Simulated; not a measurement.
in.yaml

```yaml
crystal:
  periodic: [false, false, false]
  atoms:
    - {symbol: Se, position_ang: [0.000000, 0.000000, 0.000000]}
    - {symbol: Mg, position_ang: [0.000000, 0.000000, 8.344915]}
basis:
  gaussian: {orbitals: cc-pVDZ}
total_charge: 1
magnetization: {spin_polarized: false, initial_magnetization: 1}
hamiltonian: {xc: hf}
output: {orbitals: {seedname: orbitals}}
```

```sh
$ dft run in.yaml --threads 1 --pin off --events-out ev --progress --plain --max-ram 2393MiB
```

Problem. How does this run end?

Solution. Converged. The input was made wrong on purpose (coordinates in the wrong unit), so the run isn't a sound calculation of what was asked.
```
490 factors; integrals over basis functions are off by at most 1.5e-4 eV
mean field evaluation 1: about -70713.8173 eV, gradient 2.5e1 eV
mean field evaluation 2: about -70713.8198 eV, gradient 2.4e1 eV
mean field evaluation 4: about -70714.8982 eV, gradient 1.6e1 eV
mean field evaluation 8: about -70714.8977 eV, gradient 1.6e1 eV
mean field evaluation 16: about -70722.9641 eV, gradient 1.2e-3 eV
mean field evaluation 32: about -70722.9663 eV, gradient 2.1e-2 eV
mean field evaluation 64: about -70724.7079 eV, gradient 6.2e-7 eV
mean field evaluation 96: about -70724.6544 eV, gradient 8.9e-1 eV
mean field evaluation 128: about -70721.8375 eV, gradient 5.6e0 eV
mean field evaluation 160: about -70720.4140 eV, gradient 5.0e-1 eV
mean field evaluation 192: about -70722.9654 eV, gradient 1.1e-1 eV
mean field -70724.70791925 eV, -2599.0850771035 hartree, gradient 1.9e-6 eV, S^2 0.750000; 7 other end points of the search recorded, 0 dependent functions left out
reference -70724.70791925 eV, -2599.0850771035 hartree; 23, 22 occupied and 22, 23 virtual orbitals, 490 factors
Total energy: -70724.70791925 eV, -2599.0850771035 hartree
```

Timing: a run of the calculation behind this (2 atoms in its input) took 2 s of wall time on one thread of Arm Neoverse V1. The host was shared, so the time is rough. The program was a development build.
